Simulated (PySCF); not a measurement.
**Electrostatic potential from atomic charges**

Species: `[C-]#[N+]C=C`. Coordinates (GFN2-xTB, Å) and charges (e) from the PBE0/pcSseg-1 density (PySCF):

| atom | x | y | z | Mulliken | IAO | Hirshfeld | ESP-fitted |
| --- | --- | --- | --- | --- | --- | --- | --- |
| C1 | 2.453 | -0.296 | 0.117 | +0.0277 | -0.0608 | -0.0844 | -0.4380 |
| N2 | 1.340 | 0.054 | 0.084 | -0.3425 | -0.1062 | -0.0556 | +0.4840 |
| C3 | 0.051 | 0.474 | 0.050 | +0.0519 | -0.0536 | +0.0243 | -0.3033 |
| C4 | -0.970 | -0.358 | -0.102 | -0.1589 | -0.2972 | -0.0779 | -0.3330 |
| H5 | -0.069 | 1.545 | 0.158 | +0.1416 | +0.1763 | +0.0696 | +0.2025 |
| H6 | -1.981 | 0.004 | -0.123 | +0.1378 | +0.1701 | +0.0629 | +0.1960 |
| H7 | -0.820 | -1.419 | -0.210 | +0.1424 | +0.1714 | +0.0610 | +0.1918 |

Points outside the species (Å): A (4.8, -0.7, -2.8); B (6.9, -2.7, 0.3); C (-0.3, -1.3, -3.5); D (4.5, 1.4, 2.8); E (1.2, 4.2, -2.7).

Task: Find the potential V = 14.3996 V·Å × Σ q/r of each set of charges at these points.

Result: In volts:

| point | nearest atom | distance (Å) | Mulliken | IAO | Hirshfeld | ESP-fitted |
| --- | --- | --- | --- | --- | --- | --- |
| A | C1 | 3.77 | -0.268 | -0.229 | -0.184 | -0.367 |
| B | C1 | 5.06 | -0.170 | -0.153 | -0.127 | -0.273 |
| C | H7 | 3.33 | +0.004 | -0.040 | +0.029 | +0.050 |
| D | C1 | 3.78 | -0.271 | -0.206 | -0.168 | -0.293 |
| E | H5 | 4.10 | -0.008 | +0.036 | +0.027 | +0.097 |

Task: How far are the other sets from the ESP-fitted one at these points?

Result: Root-mean-square difference: Mulliken 0.083 V, IAO 0.103 V, Hirshfeld 0.123 V. The ESP scheme fits charges at the nuclei, held to the total charge, to the electrostatic potential on points at 1.4 to 2.0 times the van der Waals radii.

Task: What energy would a point charge of -2 e have at A in the field of the ESP charges, leaving out polarisation?

Result: +0.734 eV = +70.8 kJ/mol, a repulsion.

Isolated species at its GFN2-xTB geometry, gas phase.

The PBE0/pcSseg-1 NMR shielding run behind this (7 atoms in its input) took 3.4 s of wall time on one thread (processor not recorded).
